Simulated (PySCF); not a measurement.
Gas-phase reaction: 5 C2H4 + 2 C5H6 (cyclopentadiene) → 4 C5H8 (cyclic)

Method: PySCF energies (xtb for GFN2) plus ideal-gas RRHO corrections (1 bar). 'Table' is the NASA 1993 thermochemical table (part measured, part estimated). † marks an energy on the PBE0/def2-TZVP geometry and frequencies; other levels use their own. MP2 freezes the core. All species are closed-shell singlets. B3LYP is the form with VWN-RPA correlation. MP2 isn't extrapolated to the basis-set limit. The table's entry may be an old estimate for C5H6 (cyclopentadiene), C5H8 (cyclic) (not checked at source). Warning, point group unlike the PBE0 one: C5H6 (cyclopentadiene) (GFN2-xTB).

| level | ΔH°(298 K), kJ |
|---|---|
| table | -395.5 |
| B3LYP/def2-TZVP† | -301.8 |
| GFN2-xTB | … |
| HF/def2-TZVP† | -305.4 |
| MP2/def2-SVP† | … |
| MP2/def2-TZVPP† | -435.7 |
| PBE0/def2-SVP† | … |

Question: Fill in the missing entries.

Answer: 
- GFN2-xTB, ΔH°(298 K), kJ: -620.0
- MP2/def2-SVP†, ΔH°(298 K), kJ: -471.8
- PBE0/def2-SVP†, ΔH°(298 K), kJ: -504.6
